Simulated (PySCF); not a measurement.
PySCF input:

```python
from pyscf import gto, scf, dft

mol = gto.M(
    atom='''
    C    -0.30533261   -1.70728978    0.02202826
    C     0.49586612   -0.60667486   -0.00020802
    C    -0.03560035    0.72219420   -0.00712747
    H     0.36628103   -2.59455723    0.02243663
    H     1.59772456   -0.59297275   -0.01500254
    N    -0.41337207    1.81973609   -0.01365582
    ''',
    basis='def2-tzvpd',
    charge=-1,
    spin=0,
    verbose=4,
)

mf = dft.RKS(mol, xc='pw6b95').density_fit(auxbasis='def2-universal-jkfit')
mf.grids.level = 3
mf.conv_tol = 1e-9
mf.max_cycle = 100
mf.max_memory = 1500
mf.kernel()
if not mf.converged:
    mf = mf.newton()
    mf.kernel(mf.make_rdm1())
mf.analyze()
```

Task: Which total energy does the run end on?

Result: -170.48787 Eh (PW6B95/def2-TZVPD).
